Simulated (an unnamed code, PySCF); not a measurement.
Species: CH₃BF (charge 0, doublet). SMILES: C[B]F
Structure (B3LYP-D3(BJ)/def2-TZVP (unnamed code) minimum search):
```xyz
6

B     -0.0270    -0.0751     0.5693
F      1.1647    -0.5005     0.2111
C     -1.0695     0.4853    -0.4436
H     -2.0969     0.3865    -0.0967
H     -0.9635     0.0231    -1.4307
H     -0.8695     1.5583    -0.5570
```
Charge 0, spin multiplicity 2.

Wanted: enthalpy of formation at 298 K, in kcal/mol. Set-up: no spin-orbit coupling; no dispersion term unless named; six Cartesian d functions in 6-31G* and its kin unless marked 5d; UHF or UKS for open shells; non-relativistic; valence correlation only. Basis-set limits of correlation are two-point, X^-3; Hartree-Fock from the larger set. The bracket is a focal-point correction in the basis named. First-principles rows: single points at B3LYP-D3(BJ) geometries (unnamed code), with unscaled harmonic terms from B3LYP/6-31G* (unnamed code) at its own minima, enthalpies of formation by atomisation with measured atoms.

```json
[
 {"species": "C[B]F", "coefficient": "+1", "E at MP2/6-31G* (unnamed code), Eh": "-164.09210", "E at M06-2X/def2-TZVPD (PySCF), Eh": "-164.59124", "H(298 K) - E, kcal/mol": "28.81"},
 {"species": "B atom", "coefficient": "-1", "E at MP2/6-31G* (unnamed code), Eh": "-24.55872", "E at M06-2X/def2-TZVPD (PySCF), Eh": "-24.64988", "H(298 K) - E, kcal/mol": "-"},
 {"species": "C atom", "coefficient": "-1", "E at MP2/6-31G* (unnamed code), Eh": "-37.73297", "E at M06-2X/def2-TZVPD (PySCF), Eh": "-37.84258", "H(298 K) - E, kcal/mol": "-"},
 {"species": "F atom", "coefficient": "-1", "E at MP2/6-31G* (unnamed code), Eh": "-99.48727", "E at M06-2X/def2-TZVPD (PySCF), Eh": "-99.73422", "H(298 K) - E, kcal/mol": "-"},
 {"species": "H atom", "coefficient": "-3", "E at MP2/6-31G* (unnamed code), Eh": "-0.49823", "E at M06-2X/def2-TZVPD (PySCF), Eh": "-0.49815", "H(298 K) - E, kcal/mol": "-"}
]
```

The atoms take no thermal term, since their enthalpies of formation at 0 K are used: the result is the sum of coefficient times E, plus the molecule's thermal term, plus number times (enthalpy of formation minus H(298) - H(0)) over the atoms. Measured values of the atoms (G2/97 table in ASE), kcal/mol:

```
atom  number  enthalpy of formation of the gas at 0 K  H(298) - H(0) of the element's standard state
----  ------  ---------------------------------------  ---------------------------------------------
B          1                                   136.20                                           0.29
C          1                                   169.98                                           0.25
F          1                                    18.47                                           1.05
H          3                                    51.63                                           1.01
```

Coupled cluster (unnamed code) is a level with limits of its own, used here on species with T1 under 0.025 (0.045 for open shells) and stable references: RI-MP2/CBS(cc-pVTZ,cc-pVQZ)+[CCSD(T)-MP2]/cc-pVTZ. Value to compare with, RI-MP2/CBS(cc-pVTZ,cc-pVQZ)+[CCSD(T)-MP2]/cc-pVTZ (unnamed code): -36.9 kcal/mol. 1 Eh = 627.5095 kcal/mol.

Problem. Work the quantity out at each level, and compare with RI-MP2/CBS(cc-pVTZ,cc-pVQZ)+[CCSD(T)-MP2]/cc-pVTZ (unnamed code).

Solution. 
- MP2/6-31G*: the sum of coefficient times E is -0.81845 Eh, or -513.59 kcal/mol; the thermal terms add 28.81; the atoms' measured terms add 474.92. Result: -9.9 kcal/mol. Its difference against RI-MP2/CBS(cc-pVTZ,cc-pVQZ)+[CCSD(T)-MP2]/cc-pVTZ (unnamed code) is 27.0 kcal/mol.
- M06-2X/def2-TZVPD: the sum of coefficient times E is -0.87011 Eh, or -546.00 kcal/mol; the thermal terms add 28.81; the atoms' measured terms add 474.92. Result: -42.3 kcal/mol. Its difference against RI-MP2/CBS(cc-pVTZ,cc-pVQZ)+[CCSD(T)-MP2]/cc-pVTZ (unnamed code) is -5.4 kcal/mol.
